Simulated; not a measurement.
**Redistribution: C2H6 + C4H9NO → CH5N + C5H10O**

Gas-phase species: C2H6 (ethane) `CC`, singlet; C4H9NO (isobutyramide) `CC(C)C(N)=O`, singlet; CH5N (methylamine) `CN`, singlet; C5H10O (3-methyl-2-butanone) `CC(=O)C(C)C`, singlet. The partners trade CH3 for NH2; both sit on C, so the bond types are kept.

Shapes, held fixed at every level: PBE0-D4/def2-TZVP. Flexible molecules stand in one conformer, not always the lowest. Programs: an electronic-structure code. Electronic energies: no zero-point or thermal term.

Estimate ΔE of this reaction.

The highest level, CCSD(T)/CBS estimate, gives ΔE = +86.4 kJ/mol; the levels span +86.4 to +100.1. The column of differences is taken from that level and isn't an error. No measured value is set beside it here. The CBS estimate extrapolates MP2 from def2-TZVPP and def2-QZVPP and adds CCSD(T) − MP2 in the triple-zeta set, cores frozen.

| level | kind | ΔE (kJ/mol) | less CCSD(T)/CBS estimate |
| --- | --- | --- | --- |
| HF/def2-TZVPP | Hartree–Fock | +92.5 | +6.1 |
| PBE-D4/def2-TZVPP | GGA | +96.8 | +10.4 |
| r2SCAN-D4/def2-TZVPP | meta-GGA | +100.1 | +13.7 |
| wB97M-V/def2-TZVPP | range-separated hybrid | +91.9 | +5.5 |
| wB97X-V/def2-TZVPP | range-separated hybrid | +92.1 | +5.7 |
| CCSD(T)/def2-TZVPP | coupled cluster or CI | +87.4 | +1.0 |
| CCSD(T)/CBS estimate | coupled cluster or CI | +86.4 | 0.0 |

Timing: 27 timed runs behind this (inputs of 7 to 16 atoms) took 0.75 s to 4.8 min of wall time each (median 4.9 s), on 2 threads of AMD EPYC 7R13 (where recorded), plus one NVIDIA H100 GPU for 13 of the runs. Some hosts and some GPUs were shared, so the times are rough. The program was a development build.
